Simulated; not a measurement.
The input, for the program:

```yaml
crystal:
  periodic: [false, false, false]
  atoms:
    - {symbol: Zr, position_ang: [0.000000, 0.000386, 0.362621]}
    - {symbol: N, position_ang: [-0.000001, 0.005526, -1.880403]}
    - {symbol: H, position_ang: [0.000095, -0.993912, -2.107000]}
    - {symbol: H, position_ang: [0.828533, 0.441180, -2.290710]}
    - {symbol: H, position_ang: [-0.828617, 0.441021, -2.290710]}
basis:
  gaussian: {orbitals: def2-SVP}
magnetization: {spin_polarized: true, initial_magnetization: 0}
hamiltonian: {xc: {name: PBE}}
output: {orbitals: {seedname: orbitals}}
```

```sh
$ dft run in.yaml --threads 1 --pin off --events-out ev --progress --plain --max-ram 2393MiB
```

The program prints:

```
624 factors; their error is unknown
mean field evaluation 1: about -2803.8344 eV, gradient 4.1e1 eV
mean field evaluation 2: about -2775.1676 eV, gradient 7.5e1 eV
mean field evaluation 4: about -2810.8800 eV, gradient 8.8e0 eV
mean field evaluation 8: about -2811.3402 eV, gradient 4.7e0 eV
mean field evaluation 16: about -2811.6861 eV, gradient 4.5e-4 eV
mean field evaluation 32: about -2812.4918 eV, gradient 1.7e-5 eV
mean field evaluation 64: about -2812.4906 eV, gradient 2.1e-6 eV
mean field evaluation 96: about -2812.4678 eV, gradient 3.6e-2 eV
mean field evaluation 128: about -2812.4679 eV, gradient 2.2e-6 eV
mean field evaluation 160: about -2812.4906 eV, gradient 2.5e-6 eV
mean field evaluation 192: about -2812.3775 eV, gradient 2.9e-1 eV
mean field evaluation 224: about -2811.7645 eV, gradient 5.5e-1 eV
mean field evaluation 256: about -2810.7144 eV, gradient 6.6e0 eV
mean field evaluation 288: about -2812.4960 eV, gradient 5.2e-2 eV
mean field evaluation 320: about -2812.4813 eV, gradient 4.1e-1 eV
mean field -2812.49852056 eV, -103.3574142504 hartree, gradient 2.3e-6 eV, S^2 1.202106; 18 other end points of the search recorded, 0 dependent functions left out
reference -2812.49856394 eV, -103.3574158447 hartree; 11, 11 occupied and 49, 49 virtual orbitals, 624 factors
Total energy: -2812.49856394 eV, -103.3574158447 hartree
```

Ran on 1 thread of Arm Neoverse V2, shared host: 58 s wall, 0.14 GiB peak host memory.
